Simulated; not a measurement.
# C3H5FOS: ranking of conformers from a Python script

The task is a ranking of conformers, for C3H5FOS.

Program: the Python package of the program. Level of theory: MP2/def2-SVP. These are calculated values, not measurements.

## (1) Starting point

The script builds its own geometries from the SMILES C=C(O)SCF.

The script holds or builds the structure itself.

## (2) The script

conformers.py

```python
"""Conformer energies of C3H5FOS."""

import dft as az
from rdkit import Chem
from rdkit.Chem import AllChem

rd = Chem.AddHs(Chem.MolFromSmiles("C=C(O)SCF"))
ids = list(AllChem.EmbedMultipleConfs(rd, numConfs=20, randomSeed=426, pruneRmsThresh=0.4))
field = [energy for _, energy in AllChem.MMFFOptimizeMoleculeConfs(rd)]
distinct = {round(e, 2): i for i, e in zip(ids, field)}
chosen = sorted(distinct.items())[:5]
found = []
for force_field, index in chosen:
    molecule = az.Crystal.molecule()
    for atom, xyz in zip(rd.GetAtoms(), rd.GetConformer(index).GetPositions()):
        molecule = molecule.atom(atom.GetSymbol(), xyz.round(5).tolist())
    model = (
        molecule.calculation()
        .basis(gaussian="def2-SVP")
        .correlation("mp2", electrons="valence")
        .accuracy("high")
        .scf(lower_state_search="off")
    )
    found.append(model.run(threads=1).report["free_energy_ev"])
print("conformer   MMFF (kcal/mol)   this level (eV)")
for (force_field, index), e in zip(chosen, found):
    print(f"{index:9d} {force_field - chosen[0][0]:17.2f} {(e - min(found)):17.3f}")
```

## (3) The input behind the calls

The package turns the script's settings into the engine's input (first run):

```yaml
crystal:
  periodic: [false, false, false]
  atoms:
    - { symbol: C, position_ang: [-1.0948, -0.89491, -0.90785] }
    - { symbol: C, position_ang: [-0.9904, 0.16824, -0.10993] }
    - { symbol: O, position_ang: [-1.98645, 0.44564, 0.78954] }
    - { symbol: S, position_ang: [0.32004, 1.27968, -0.18226] }
    - { symbol: C, position_ang: [1.67853, 0.21229, 0.35062] }
    - { symbol: F, position_ang: [2.81108, 0.95563, 0.47094] }
    - { symbol: H, position_ang: [-0.35525, -1.13546, -1.66306] }
    - { symbol: H, position_ang: [-1.95902, -1.54749, -0.83212] }
    - { symbol: H, position_ang: [-1.76058, 1.32635, 1.13966] }
    - { symbol: H, position_ang: [1.46519, -0.23379, 1.32578] }
    - { symbol: H, position_ang: [1.87165, -0.57617, -0.38133] }
accuracy: high
basis:
  gaussian:
    orbitals: def2-SVP
correlation:
  method: mp2
  electrons: valence
scf:
  lower_state_search: "off"
```

## (4) Running it

On the command line:

```console
> python conformers.py
```

Log:

```text
conformer   MMFF (kcal/mol)   this level (eV)
        4              0.00             0.223
        1              0.04             0.061
        5              0.25             0.212
        3              1.72             0.000
```

Run time: 28 s. Hardware: 1 thread of Intel Xeon Platinum 8259CL at 2.50GHz (Skylake/Cascade Lake), shared host; peak memory 0.51 GiB.

## (5) Inputs of later runs

The engine's inputs for the other runs:

Run 2, against run 1:

```diff
@@ -4,11 +4,11 @@
-    - { symbol: C, position_ang: [-1.0948, -0.89491, -0.90785] }
-    - { symbol: C, position_ang: [-0.9904, 0.16824, -0.10993] }
-    - { symbol: O, position_ang: [-1.98645, 0.44564, 0.78954] }
-    - { symbol: S, position_ang: [0.32004, 1.27968, -0.18226] }
-    - { symbol: C, position_ang: [1.67853, 0.21229, 0.35062] }
-    - { symbol: F, position_ang: [2.81108, 0.95563, 0.47094] }
-    - { symbol: H, position_ang: [-0.35525, -1.13546, -1.66306] }
-    - { symbol: H, position_ang: [-1.95902, -1.54749, -0.83212] }
-    - { symbol: H, position_ang: [-1.76058, 1.32635, 1.13966] }
-    - { symbol: H, position_ang: [1.46519, -0.23379, 1.32578] }
-    - { symbol: H, position_ang: [1.87165, -0.57617, -0.38133] }
+    - { symbol: C, position_ang: [-1.264, -0.93697, 0.17449] }
+    - { symbol: C, position_ang: [-0.94967, 0.35752, 0.12152] }
+    - { symbol: O, position_ang: [-1.84285, 1.24747, -0.4197] }
+    - { symbol: S, position_ang: [0.50111, 1.02421, 0.76447] }
+    - { symbol: C, position_ang: [1.75434, 0.00812, -0.04841] }
+    - { symbol: F, position_ang: [1.79798, -1.22841, 0.51395] }
+    - { symbol: H, position_ang: [-2.20941, -1.2851, -0.22843] }
+    - { symbol: H, position_ang: [-0.6146, -1.67859, 0.62678] }
+    - { symbol: H, position_ang: [-1.46503, 2.12182, -0.2182] }
+    - { symbol: H, position_ang: [2.73685, 0.4684, 0.08364] }
+    - { symbol: H, position_ang: [1.55528, -0.09847, -1.11857] }
```

Run 3, against run 1:

```diff
@@ -4,11 +4,11 @@
-    - { symbol: C, position_ang: [-1.0948, -0.89491, -0.90785] }
-    - { symbol: C, position_ang: [-0.9904, 0.16824, -0.10993] }
-    - { symbol: O, position_ang: [-1.98645, 0.44564, 0.78954] }
-    - { symbol: S, position_ang: [0.32004, 1.27968, -0.18226] }
-    - { symbol: C, position_ang: [1.67853, 0.21229, 0.35062] }
-    - { symbol: F, position_ang: [2.81108, 0.95563, 0.47094] }
-    - { symbol: H, position_ang: [-0.35525, -1.13546, -1.66306] }
-    - { symbol: H, position_ang: [-1.95902, -1.54749, -0.83212] }
-    - { symbol: H, position_ang: [-1.76058, 1.32635, 1.13966] }
-    - { symbol: H, position_ang: [1.46519, -0.23379, 1.32578] }
-    - { symbol: H, position_ang: [1.87165, -0.57617, -0.38133] }
+    - { symbol: C, position_ang: [-2.02239, -0.31206, 0.3353] }
+    - { symbol: C, position_ang: [-0.75417, -0.02804, 0.01985] }
+    - { symbol: O, position_ang: [-0.44585, 0.93431, -0.91184] }
+    - { symbol: S, position_ang: [0.53711, -0.87981, 0.79069] }
+    - { symbol: C, position_ang: [1.97918, -0.1221, 0.01592] }
+    - { symbol: F, position_ang: [3.11012, -0.68908, 0.51973] }
+    - { symbol: H, position_ang: [-2.26498, -1.0732, 1.07215] }
+    - { symbol: H, position_ang: [-2.86087, 0.19789, -0.12394] }
+    - { symbol: H, position_ang: [-1.27925, 1.31028, -1.24302] }
+    - { symbol: H, position_ang: [2.02276, 0.94953, 0.22797] }
+    - { symbol: H, position_ang: [1.97834, -0.28773, -1.06473] }
```

Run 4, against run 1:

```diff
@@ -4,11 +4,11 @@
-    - { symbol: C, position_ang: [-1.0948, -0.89491, -0.90785] }
-    - { symbol: C, position_ang: [-0.9904, 0.16824, -0.10993] }
-    - { symbol: O, position_ang: [-1.98645, 0.44564, 0.78954] }
-    - { symbol: S, position_ang: [0.32004, 1.27968, -0.18226] }
-    - { symbol: C, position_ang: [1.67853, 0.21229, 0.35062] }
-    - { symbol: F, position_ang: [2.81108, 0.95563, 0.47094] }
-    - { symbol: H, position_ang: [-0.35525, -1.13546, -1.66306] }
-    - { symbol: H, position_ang: [-1.95902, -1.54749, -0.83212] }
-    - { symbol: H, position_ang: [-1.76058, 1.32635, 1.13966] }
-    - { symbol: H, position_ang: [1.46519, -0.23379, 1.32578] }
-    - { symbol: H, position_ang: [1.87165, -0.57617, -0.38133] }
+    - { symbol: C, position_ang: [-1.66367, -1.0804, -0.2734] }
+    - { symbol: C, position_ang: [-0.7455, -0.11487, -0.15981] }
+    - { symbol: O, position_ang: [-0.86342, 0.88377, 0.77674] }
+    - { symbol: S, position_ang: [0.60426, -0.06831, -1.23625] }
+    - { symbol: C, position_ang: [1.88102, 0.60828, -0.15719] }
+    - { symbol: F, position_ang: [2.16836, -0.27039, 0.84077] }
+    - { symbol: H, position_ang: [-2.53049, -1.13107, 0.37451] }
+    - { symbol: H, position_ang: [-1.57425, -1.86005, -1.02471] }
+    - { symbol: H, position_ang: [-1.65751, 0.70651, 1.3076] }
+    - { symbol: H, position_ang: [1.58512, 1.56283, 0.28639] }
+    - { symbol: H, position_ang: [2.79609, 0.7637, -0.73465] }
```

## (6) The runs side by side

From the records of these 4 runs:

```
run  energy from run 4 (eV)  iterations in all  CPU time (s)
  1                  0.2228                 17           6.8
  2                  0.0612                 17           6.5
  3                  0.2119                 17           6.7
  4                  0.0000                 17             7
```

## (7) What came out

```
        quantity     value
   runs compared         4
          lowest     run 4
next above it by  0.061 eV
```

What this shows: The structures are force-field minima, not relaxed at this level. Of those tried, run 4 is lowest; run 2 lies 0.061 eV above it. The conformers keep their force-field geometries.
